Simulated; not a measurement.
Input file for the program: R-CCSD(T)/aug-cc-pVDZ on CH3F (SMILES CF) with ghost functions, monomers drawn apart or pushed together.

Input:
```yaml
crystal:
  periodic: [false, false, false]
  atoms:
    - {symbol: C, position_ang: [0.63250050, -0.02879038, 3.41968055]}
    - {symbol: F, position_ang: [-0.47407272, -0.75329321, 2.97164365]}
    - {symbol: H, position_ang: [1.11552861, 0.43367338, 2.55887900]}
    - {symbol: H, position_ang: [0.28576035, 0.73379517, 4.11679407]}
    - {symbol: H, position_ang: [1.31669899, -0.71668730, 3.91606638]}
basis:
  gaussian:
    orbitals: aug-cc-pVDZ
    ghost_atoms:
      - {symbol: C, position_ang: [-0.13296582, -0.10574667, 0.11218648]}
      - {symbol: C, position_ang: [0.35732020, 0.38157968, -0.86583565]}
      - {symbol: H, position_ang: [-0.55975168, -0.53367843, 0.98988141]}
      - {symbol: H, position_ang: [0.78737977, 0.81099856, -1.73748790]}
magnetization: {spin_polarized: false}
correlation: {method: ccsd_t, electrons: outside_noble_gas}
scf: {lower_state_search: off}
```

The head of its log:

```
WARN dft: RAYON_NUM_THREADS=1 ignored (pool sized by the plan → 1); use --threads N
Functional definition: HF
these checks for a lower state are left out or cut short: stability, starts, cluster_reference, orbital_swaps, neighbouring_geometries, increment
integrals: 0.27 GiB planned
1119 factors; integrals over basis functions are off by at most 5.6e-4 eV
mean field: 0.27 GiB planned
mean field evaluation 1: about -3783.0153 eV, gradient 2.1e1 eV
mean field evaluation 2: about -3783.0157 eV, gradient 2.1e1 eV
mean field evaluation 4: about -3783.9380 eV, gradient 2.4e0 eV
mean field evaluation 8: about -3783.9521 eV, gradient 3.3e-5 eV
mean field -3783.95206016 eV, -139.0576733559 hartree, gradient 1.3e-6 eV, S^2 0.000000; 0 other end points of the search recorded, 0 dependent functions left out
2 core orbitals not correlated
reference -3783.95206016 eV, -139.0576733559 hartree; 7, 7 occupied and 128, 128 virtual orbitals, 1119 factors
```

**Question.** What total energy does the run end on?

**Answer.** -139.4478 hartree (reference determinant -139.0577, T1 diagnostic 0.012).
